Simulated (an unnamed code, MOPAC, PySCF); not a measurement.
Quantity: isomer energy relative to the lowest isomer of its set, in kcal/mol, for 18 gas-phase cases. Each level is set beside frozen-core CCSD(T)/cc-pVTZ (unnamed code) at the same geometry; that level has limits of its own, so these are differences and not errors against nature. The cases were drawn at random from main-group species without core potentials whose T1 diagnostic is under 0.02 (0.04 for open shells) and whose DFT solution showed no instability where it was tested. HF, MP2 and DFT values come from PySCF or the unnamed code, semi-empirical ones (differences of heats of formation) from MOPAC.

```
case                                                                                                                        reference level  PBE-D3(BJ)/def2-TZVP
--------------------------------------------------------------------------------------------------------------------------  ---------------  --------------------
`BBCN` against `BNBC` (B–N–B–C torsion 180°)                                                                                           85.6                  80.8
`N#COCN` against `[H]/N=C/NC=O` (N–C–N–C torsion 0°, C–N–C–O torsion 0°)                                                               14.5                  18.6
`[H]/N=C\[SiH2][SiH3]` (N–C–Si–Si torsion 111°) against `C/[SiH]=[SiH]\N`                                                              11.7                  15.3
`[H]/N=C\N=C\O` (N–C–N–C torsion 180°, N–C–O–H torsion 0°) against `[H]/N=C/NC=O` (N–C–N–C torsion 0°, C–N–C–O torsion 0°)             4.94                  6.50
`C=CC(=C)O` (C–C–C–O torsion 9°, C–C–O–H torsion -158°) against `C=CC(C)=O` (C–C–C–O torsion 1°)                                       11.3                  10.8
`[H]/N=[SiH]\C=[SiH2]` (N–Si–C–Si torsion 180°) against `C1=N[SiH2][SiH2]1`                                                            17.2                  15.2
`[SiH2]=CN=[SiH2]` (Si–C–N–Si torsion 180°) against `C1=N[SiH2][SiH2]1`                                                                39.9                  33.4
`C=N[SiH2][SiH3]` (C–N–Si–Si torsion 114°) against `C/[SiH]=[SiH]\N`                                                                   2.12                  6.66
`[SiH2]=C=CC[SiH3]` against `CC1=C[Si@@H]1[SiH3]`                                                                                      16.5                  18.4
`O=C1CO1` against `O=CC=O` (O–C–C–O torsion 180°)                                                                                      9.53                  3.30
`[H]/N=C\C=B` against `C=CB=N`                                                                                                         53.9                  50.3
`[SiH3]/C=N\[SiH3]` against `C/[SiH]=[SiH]\N`                                                                                          8.77                  13.7
`N[SiH]=C=[SiH2]` against `C1=N[SiH2][SiH2]1`                                                                                          20.6                  19.0
`OC1=CC=CC1` (H–O–C–C torsion 180°) against `O=C1C=CCC1`                                                                               15.5                  15.7
`[SiH3]/C=N/[SiH3]` against `C/[SiH]=[SiH]\N`                                                                                          5.98                  12.1
`SCSS` against `CSSS` (C–S–S–S torsion 83°, S–S–S–H torsion -91°)                                                                      6.70                  10.7
`BCC=C` against `B/C=C/C`                                                                                                              7.84                  8.57
`N#C/N=C\O` against `N#CNC=O`                                                                                                          3.44                  2.93
```

```
level                    cases  mean signed difference  mean absolute difference  largest
-----------------------  -----  ----------------------  ------------------------  -------
B3LYP-D3(BJ)/def2-TZVP       5                   -2.59                      2.69    -5.98
PBE-D3(BJ)/def2-TZVP        18                   +0.33                      3.18    -6.42
ωB97X-D3(BJ)/def2-TZVP       4                   +1.64                      3.10    +6.00
frozen-core MP2/cc-pVTZ     18                   -0.24                      1.44    -3.81
B3LYP/3-21G                 14                   +1.14                      6.50    -12.7
B3LYP/6-311+G**             14                   -0.74                      2.10    -6.73
B3LYP/6-31G*                14                   +1.43                      2.93    +6.07
B3LYP/LANL2DZ                5                   -10.2                      10.2    -14.9
BP86/6-31G*                 14                   +0.62                      3.57    -7.03
M06-2X/6-31G*               14                   +1.55                      2.40    +6.09
PBE/6-31G*                  14                   +0.95                      3.95    -6.92
SVWN5/6-31G*                14                   +0.31                      3.63    -12.0
frozen-core MP2/6-31G*      14                   +1.75                      2.84    +8.13
HF/3-21G                    14                   +2.13                      7.18    +12.7
HF/6-31G*                   14                   +4.79                      5.52    +12.4
HF/STO-3G                   14                   +16.3                      20.0    +75.5
HF/cc-pVTZ                  18                   -0.62                      5.52    -15.0
AM1                         14                   -8.27                      13.8    -39.9
PM3                         14                   +3.98                      8.45    +24.7
PM6                         14                   +0.33                      3.57    -10.1
PM7                         14                   -1.21                      7.25    +20.5
```

PBE-D3(BJ)/def2-TZVP lies farthest off for `[SiH2]=CN=[SiH2]` (Si–C–N–Si torsion 180°) against `C1=N[SiH2][SiH2]1` (-6.42 kcal/mol); `O=C1CO1` against `O=CC=O` (O–C–C–O torsion 180°) (-6.23 kcal/mol); `[SiH3]/C=N/[SiH3]` against `C/[SiH]=[SiH]\N` (+6.17 kcal/mol). It lies closest for `OC1=CC=CC1` (H–O–C–C torsion 180°) against `O=C1C=CCC1` (+0.17 kcal/mol); `C=CC(=C)O` (C–C–C–O torsion 9°, C–C–O–H torsion -158°) against `C=CC(C)=O` (C–C–C–O torsion 1°) (-0.46 kcal/mol); `N#C/N=C\O` against `N#CNC=O` (-0.51 kcal/mol).
